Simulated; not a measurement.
Input:

```yaml
crystal:
  periodic: [false, false, false]
  atoms:
    - { symbol: B, position_ang: [0.159389, 0.319793, -0.613693] }
    - { symbol: F, position_ang: [0.567905, -0.382647, 1.184908] }
    - { symbol: H, position_ang: [1.146189, 0.116707, 0.417919] }
    - { symbol: "N", position_ang: [-1.168052, 0.05274, -0.797887] }
    - { symbol: H, position_ang: [-1.726544, -0.414602, -0.089709] }
    - { symbol: H, position_ang: [-1.656986, 0.30801, -1.647839] }
basis:
  gaussian: { orbitals: def2-SVP }
hamiltonian:
  xc: pbe0
  dispersion: d4
md:
  timestep: 0.5
  n_steps: 200
  ensemble: nve
  temperature: 300.0
  initial_velocities: maxwell_boltzmann
  seed: 3622
```

Run as:

```bash
$ dft run input.yaml --threads 1 --pin off --max-ram 2048MiB --backend cpu --events-out ev --progress --plain --runs-dir out
```

Hardware: 1 thread of Arm Neoverse V1, on a shared host.

Task: Roughly how long does this run take, and how much memory?

Result: 4 min, with a peak of 0.1 GiB, for 201 ionic steps.
